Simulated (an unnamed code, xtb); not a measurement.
System: cyclobutene, C$_{4}$H$_{6}$, charge 0, multiplicity 1. SMILES: C1=CCC1
Structure (B3LYP-D3(BJ)/def2-TZVP (unnamed code) minimum search):
```
C
H 1 1.0921
H 1 1.0921 2 108.70
C 1 1.5154 2 115.86 3 -132.52
C 4 1.3350 1 94.44 2 -115.44
H 5 1.0824 4 133.44 1 -180.00
H 4 1.0824 5 133.44 6 0.00
C 5 1.5154 6 132.12 4 -180.00
H 8 1.0921 5 115.86 6 -64.56
H 8 1.0921 9 108.70 5 -132.52
```
Charge 0, spin multiplicity 1.

Harmonic wavenumbers from GFN2-xTB (xtb, at its own minimum), cm⁻¹: 318, 696, 820, 865, 868, 964, 986, 1004, 1033, 1063, 1128, 1171, 1198, 1209, 1267, 1451, 1466, 1661, 2978, 2997, 3001, 3003, 3109, 3128.

Give the harmonic wavenumbers at B3LYP-D3(BJ)/def2-TZVP (unnamed code, finite differences of forces, unscaled).

326, 650, 866, 870, 885, 897, 938, 998, 1044, 1100, 1133, 1172, 1215, 1243, 1322, 1469, 1488, 1634, 3038, 3043, 3072, 3086, 3172, 3202 cm⁻¹. Zero-point energy 54.1 kcal/mol.

From these and the geometry, give the ideal-gas thermochemistry at 298.15 K and 1 atm (rigid rotor, harmonic oscillator).

Point group C2v, rotational symmetry number 2. Rotational constants 12.99, 12.29, 6.86 GHz. S(trans) 37.89, S(rot) 21.82, S(vib) 2.84, S(elec, spin only) 0.00, S 62.6 cal/(mol K). H(298) - H(0) 2.99 kcal/mol; G - E(el) 38.5 kcal/mol.
